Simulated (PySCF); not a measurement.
Work out the structure from these simulated measurements.

Elements present: C, Cl and H. Monoisotopic mass: 165.8911 u.

* 13C NMR: chemical shifts (computed TMS as zero) by class: 93.7 (2 C) ppm [GIAO KT2/pcSseg-2]
* Rotational structure: rotational constants A, B, C: 1.784, 1.141, 0.958 GHz [PBE0-D3(BJ)/def2-SVP]
* XPS: Cl2p3/2 206.8 (×4), C1s 294.6 (×2), Cl1s 2829.4 (×4) eV [ΔSCF SCAN, pcX-2 on the ionised atom, pcseg-1 elsewhere, spin-free X2C, 2p3/2 from a spin–orbit splitting computed afterwards within the 2p shell]
* 1H NMR: chemical shifts (computed TMS as zero) by class: 6.41 (2 H) ppm [GIAO KT2/pcSseg-2]
* Dipole: 1.71 D [KT2/pcSseg-2]
* NMR, other nuclei: isotropic shieldings of nuclei other than C and H, by class: 671 (4 Cl) ppm [GIAO KT2/pcSseg-2]

Electronic properties: PySCF, gas phase, density fitting. Levels stand in brackets. The structure is a single PBE0-D3(BJ)/def2-SVP conformer in the gas phase; no vibrational or solvent corrections. NMR classes are plain means over equivalent atoms (diastereotopic ones count apart unless rotation or inversion swaps them), as if these changed places fast.

Task: Which formula fits the mass and the elements?

Result: C2H2Cl4 (calculated 165.8911). No other formula that holds each of these elements comes within 0.0003 u with a fitting electron parity and a possible valence count.

Task: What is the compound? Reason from the data.

Result: Numbering: `[Cl:1][CH:2]([Cl:3])[CH:4]([Cl:5])[Cl:6]`. Its formula, C2H2Cl4, gives 0 degrees of unsaturation, so no ring and no π bond. 2 carbons fall into 1 class: CHCl2 carbon [C2/C4] (93.7 ppm, 2 C). All hydrogens form one class (6.41 ppm): methine hydrogen. The other shieldings belong to: 671 ppm, alkyl chlorine [Cl1/Cl3/Cl5/Cl6]. The core levels belong to: Cl2p3/2 206.8 eV, alkyl chlorine [Cl1/Cl3/Cl5/Cl6]; C1s 294.6 eV, CHCl2 carbon [C2/C4]; Cl1s 2829.4 eV, alkyl chlorine [Cl1/Cl3/Cl5/Cl6]. One atom of each topological class was ionised and stands for its class. The optimised geometry has point group C2 and is an asymmetric top. Structure: `ClC(Cl)C(Cl)Cl`. Computed isomers that give other values at the same levels: `ClCC(Cl)(Cl)Cl` (core binding energies: Cl2p3/2 206.6, Cl2p3/2 206.8 (×3), C1s 293.3, C1s 295.7, Cl1s 2829.2, Cl1s 2829.4 (×3) eV). The assignments are read from this structure; whether some other isomer fits the data as well wasn't checked. NMR values of atoms bound to several Cl lack the spin–orbit term that these neighbours bring.

Conformer computed: `[Cl:1][CH:2]([Cl:3])[CH:4]([Cl:5])[Cl:6]`: Cl1–C2–C4–Cl5 -66°.

Timing: 4 timed runs behind this (inputs of 8 atoms) took 15 to 34 s of wall time each, on one thread (processor not recorded). Of these: PBE0-D3(BJ)/def2-SVP geometry optimisation, 21 s; KT2/pcSseg-2 NMR shielding, 34 s. This isn't a like-for-like benchmark.
